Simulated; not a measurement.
Cost and result for the atomization energy of `FC1COC1` (10 atoms, 10 bonds).

Cartesian coordinates in Å:
```
F -1.146 -1.520 -0.028
C -0.720 -0.225 0.127
C 0.089 0.351 -1.028
O 1.155 0.706 -0.136
C 0.558 -0.039 0.936
H -1.574 0.373 0.450
H 0.388 -0.417 -1.751
H -0.320 1.218 -1.551
H 1.075 -0.988 1.122
H 0.495 0.541 1.859
```

Total charge 0; spin multiplicity 1. The geometry is a stationary point of PBE0-D4/def2-TZVP. Program: an electronic-structure code. All runs use 4 threads of an Arm Neoverse V2 on a shared host. Times are those of one run each, without the atoms' runs, and a repeat can differ threefold. Electronic energies, without spin–orbit coupling; frozen cores. CCSD(T)/CBS adds CCSD(T) − MP2 in def2-TZVPP to the MP2 limit, and its time is that of the two runs behind it. T1 = 0.011. B3LYP takes the VWN-RPA correlation (the form of Gaussian; ORCA's B3LYP/G).

CCSD(T)/CBS is a level of theory with its own doubt, some kJ/mol a heavy atom from the limit and from the frozen cores, so smaller differences don't rank the functionals.

```json
{"level": "PBE-D4/def2-TZVPP (with forces)", "functions": "225", "wall time": "1.5 s", "atomization (kcal/mol)": "989.5", "difference from CCSD(T)/CBS": "33.3", "per bond": "3.3"}
{"level": "PBE0-D4/def2-TZVPP", "functions": "225", "wall time": "1.6 s", "atomization (kcal/mol)": "965.3", "difference from CCSD(T)/CBS": "9.1", "per bond": "0.9"}
{"level": "B3LYP-D4/def2-TZVPP (with forces)", "functions": "225", "wall time": "2.4 s", "atomization (kcal/mol)": "954.7", "difference from CCSD(T)/CBS": "-1.5", "per bond": "-0.1"}
{"level": "r2SCAN-D4/def2-TZVPP (with forces)", "functions": "225", "wall time": "2.7 s", "atomization (kcal/mol)": "960.2", "difference from CCSD(T)/CBS": "4.0", "per bond": "0.4"}
{"level": "B2PLYP/def2-TZVPP", "functions": "225", "wall time": "2.9 s", "atomization (kcal/mol)": "946.8", "difference from CCSD(T)/CBS": "-9.4", "per bond": "-0.9"}
{"level": "ωB97X-V/def2-TZVPP", "functions": "225", "wall time": "4.3 s", "atomization (kcal/mol)": "961.0", "difference from CCSD(T)/CBS": "4.8", "per bond": "0.5"}
{"level": "ωB97M-V/def2-TZVPP (with forces)", "functions": "225", "wall time": "6.5 s", "atomization (kcal/mol)": "960.9", "difference from CCSD(T)/CBS": "4.7", "per bond": "0.5"}
{"level": "MP2/def2-QZVPP", "functions": "435", "wall time": "13 s", "atomization (kcal/mol)": "969.0", "difference from CCSD(T)/CBS": "12.8", "per bond": "1.3"}
{"level": "CCSD(T)/def2-TZVPP", "functions": "225", "wall time": "78 s", "atomization (kcal/mol)": "932.0", "difference from CCSD(T)/CBS": "-24.2", "per bond": "-2.4"}
{"level": "CCSD(T)/CBS(def2)", "functions": "–", "wall time": "91 s", "atomization (kcal/mol)": "956.2", "difference from CCSD(T)/CBS": "0.0", "per bond": "0.0"}
```

The D4 term adds +5.8 kcal/mol with B3LYP and +3.0 kcal/mol with PBE0; it sums over pairs of atoms, weighted by their polarisabilities, and B3LYP, whose exchange is more repulsive, gets the larger term. From PBE to PBE0 (25 % exact exchange), in def2-TZVPP and without D4, the atomization energy moves by −23.6 kcal/mol: exact exchange takes away binding that semilocal exchange gives to molecules. In def2-TZVPP, CCSD(T) changes the Hartree–Fock value by +253.7 kcal/mol (the triples alone add +16.1 kcal/mol) and MP2 changes it by +276.5 kcal/mol; breaking electron pairs costs correlation energy, which Hartree–Fock lacks.
